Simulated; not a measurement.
# H₁₄NO₅+: geometry at several levels

The task, for H₁₄NO₅+: geometry at several levels. Charge +1.

Computed with an electronic-structure code (the levels named in each step, unless a step's input says otherwise).

## 1. Starting point

Bond lengths: O1–H7 0.960 Å, O1–H8 0.960 Å, O2–H9 0.969 Å, O2–H10 0.958 Å, O3–H11 0.960 Å, O3–H12 0.960 Å, O4–H13 0.969 Å, O4–H14 0.958 Å, O5–H15 0.962 Å, O5–H16 0.962 Å, N6–H17 1.033 Å, N6–H18 1.040 Å, N6–H19 1.039 Å, N6–H20 1.033 Å. Angles: H7–O1–H8 107.2°, H9–O2–H10 107.7°, H11–O3–H12 107.2°, H13–O4–H14 107.7°, H15–O5–H16 107.1°, H17–N6–H18 110.0°, H17–N6–H19 110.2°, H17–N6–H20 109.9°, H18–N6–H19 106.3°, H18–N6–H20 110.1°, H19–N6–H20 110.2°.

Structure file:

```xyz
20

O    -0.9880    3.1510    0.2033
O     0.7831   -0.5333   -1.9324
O    -3.2582   -0.7773    0.3282
O     1.1602   -0.6875    1.6874
O     2.9632   -1.4952   -0.3772
N    -0.7555    0.3881    0.0994
H    -0.7357    3.7693   -0.4862
H    -1.3680    3.6650    0.9194
H     1.5541   -0.9058   -1.4786
H     0.6731   -1.0087   -2.7573
H    -4.0054   -0.6877   -0.2678
H    -3.5357   -1.3475    1.0485
H     1.8207   -1.0081    1.0553
H     1.5980   -0.5700    2.5318
H     3.2252   -2.4197   -0.4149
H     3.7629   -0.9709   -0.4788
H    -0.8415    1.4171    0.1316
H    -0.3084    0.0959   -0.7929
H    -0.1322    0.0562    0.8611
H    -1.6888   -0.0463    0.1883
```

## 2. A rough first relaxation, PBE-D4/def2-SVP

This run stands in another session on the same molecule. It ended at:

```xyz
20

O    -0.8269    3.1931    0.2560
O     0.8492   -0.3596   -2.0127
O    -3.1866   -0.9887    0.2523
O     1.1191   -0.7483    1.7664
O     2.8264   -1.5054   -0.3521
N    -0.7487    0.3925    0.0981
H    -0.6339    3.7705   -0.5056
H    -1.4126    3.7305    0.8204
H     1.5903   -0.8485   -1.5799
H     0.5933   -0.9078   -2.7766
H    -4.0428   -0.7029   -0.1169
H    -3.4285   -1.5595    1.0050
H     1.8415   -1.0249    1.1523
H     1.5710   -0.3272    2.5200
H     3.0117   -2.4655   -0.3765
H     3.7041   -1.0878   -0.4623
H    -0.8425    1.4382    0.1416
H    -0.2781    0.1107   -0.8094
H    -0.0981    0.0527    0.8635
H    -1.6848   -0.0771    0.1844
```

## 3. Relaxation, HF/STO-3G

Contents of input.yaml:

```yaml
crystal:
  periodic: [false, false, false]
  atoms:
    - { symbol: O, position_ang: [-0.82690631, 3.19306773, 0.25598649] }
    - { symbol: O, position_ang: [0.84923869, -0.35960044, -2.01270009] }
    - { symbol: O, position_ang: [-3.18663221, -0.98871745, 0.25227157] }
    - { symbol: O, position_ang: [1.119102, -0.7483311, 1.76639998] }
    - { symbol: O, position_ang: [2.82643822, -1.50538433, -0.35211683] }
    - { symbol: "N", position_ang: [-0.74873264, 0.3924759, 0.09806214] }
    - { symbol: H, position_ang: [-0.6339228, 3.7705307, -0.5056012] }
    - { symbol: H, position_ang: [-1.41260368, 3.73050225, 0.82044736] }
    - { symbol: H, position_ang: [1.59034325, -0.84849092, -1.57986372] }
    - { symbol: H, position_ang: [0.59325728, -0.90775552, -2.77658919] }
    - { symbol: H, position_ang: [-4.0428223, -0.70288434, -0.11688401] }
    - { symbol: H, position_ang: [-3.42854945, -1.55954599, 1.00501029] }
    - { symbol: H, position_ang: [1.8414755, -1.02494623, 1.15233756] }
    - { symbol: H, position_ang: [1.57104782, -0.32723113, 2.52003371] }
    - { symbol: H, position_ang: [3.01166168, -2.46553298, -0.37651601] }
    - { symbol: H, position_ang: [3.70412846, -1.08781677, -0.46225206] }
    - { symbol: H, position_ang: [-0.84249895, 1.43822262, 0.14159828] }
    - { symbol: H, position_ang: [-0.27808118, 0.11065788, -0.80942367] }
    - { symbol: H, position_ang: [-0.09812557, 0.05266379, 0.86352481] }
    - { symbol: H, position_ang: [-1.68484782, -0.07708368, 0.18438459] }
total_charge: 1
basis:
  gaussian: { orbitals: STO-3G }
hamiltonian:
  xc: hf
relax:
  f_tol: 0.004
  max_steps: 150
```

Started as:

```bash
$ dft run input.yaml --threads 4 --pin off --max-ram 10240MiB --backend cpu --events-out ev --progress --plain --runs-dir out
```

Output, cut to the lines that bear on the results:

```text
Warning: RAYON_NUM_THREADS=4 ignored (pool sized by the plan → 4); use --threads N
[...]
Functional definition: HF
[...]
614 factors; integrals over basis functions are off by at most 7.9e-6 eV
[...]
mean field -11724.45910271 eV, -430.8659249008 hartree, gradient 1.4e-5 eV, S^2 0.000000; 0 other end points of the search recorded, 0 dependent functions left out
[...]
reference -11724.45910271 eV, -430.8659249008 hartree; 30, 30 occupied and 14, 14 virtual orbitals, 614 factors
relax step   1: F+E_penalty+E_count = -11724.45910271 eV  Δ(F+E_penalty+E_count) = +0.000e0 eV  max|allowed force component| = 1.803e0 eV/Å  Δτ_max = 0.0000 Å  (24 SCF iters, accepted)
[...]
Atom 12 at     1.742216    -0.994800     1.041901 Å, force     0.000007    -0.000171    -0.000357 eV/Å
Atom 13 at     1.529371    -0.126737     2.311065 Å, force    -0.000904    -0.000740    -0.000556 eV/Å
Atom 14 at     2.825016    -2.413751    -0.382540 Å, force    -0.000083     0.000472    -0.000035 eV/Å
Atom 15 at     3.554255    -1.065805    -0.415457 Å, force    -0.000502    -0.000443     0.000135 eV/Å
Atom 16 at    -0.754517     1.403404     0.173702 Å, force    -0.000559    -0.000082    -0.000144 eV/Å
Atom 17 at    -0.151715     0.111412    -0.829676 Å, force    -0.000120     0.000007     0.000153 eV/Å
Atom 18 at    -0.012041    -0.020999     0.855985 Å, force    -0.000018    -0.000467     0.000210 eV/Å
Atom 19 at    -1.593504    -0.114512     0.127724 Å, force     0.000212     0.000475     0.000377 eV/Å
Dipole moment:     0.049018    -0.025496    -0.004865 e Å
```

Wall time 3.7 s (4 threads of Intel Xeon Platinum 8375C at 2.90GHz (Ice Lake), shared host); peak memory 0.12 GiB.

The steps of the relaxation:

```csv
step,E - E(step 1) (eV),largest force component (eV/Å)
1,0.0000,1.8032
2,-0.5222,0.5770
3,-0.5895,0.7438
4,-0.6164,0.2595
5,-0.6204,0.1009
6,-0.6211,0.0216
7,-0.6212,0.0019
8,-0.6212,0.0022
9,-0.6212,0.0037
10,-0.6212,0.0019
```

Step 1 is the start.

Before: Bond lengths: O1–H7 0.975 Å, O1–H8 0.975 Å, O2–H9 0.988 Å, O2–H10 0.974 Å, O3–H11 0.975 Å, O3–H12 0.975 Å, O4–H13 0.988 Å, O4–H14 0.974 Å, O5–H15 0.978 Å, O5–H16 0.978 Å, N6–H17 1.051 Å, N6–H18 1.060 Å, N6–H19 1.061 Å, N6–H20 1.051 Å. Angles: H7–O1–H8 104.2°, H9–O2–H10 105.2°, H11–O3–H12 104.2°, H13–O4–H14 105.2°, H15–O5–H16 104.3°, H17–N6–H18 109.8°, H17–N6–H19 110.1°, H17–N6–H20 111.2°, H18–N6–H19 105.1°, H18–N6–H20 110.3°, H19–N6–H20 110.1°.

After: Bond lengths: O1–H7 0.983 Å, O1–H8 0.984 Å, O2–H9 0.990 Å, O2–H10 0.982 Å, O3–H11 0.984 Å, O3–H12 0.983 Å, O4–H13 0.990 Å, O4–H14 0.982 Å, O5–H15 0.985 Å, O5–H16 0.985 Å, N6–H17 1.054 Å, N6–H18 1.072 Å, N6–H19 1.071 Å, N6–H20 1.054 Å. Angles: H7–O1–H8 102.6°, H9–O2–H10 103.9°, H11–O3–H12 102.6°, H13–O4–H14 103.9°, H15–O5–H16 102.2°, H17–N6–H18 110.2°, H17–N6–H19 110.4°, H17–N6–H20 110.8°, H18–N6–H19 104.7°, H18–N6–H20 110.4°, H19–N6–H20 110.2°.

(Part 1 of 3 ends here.)
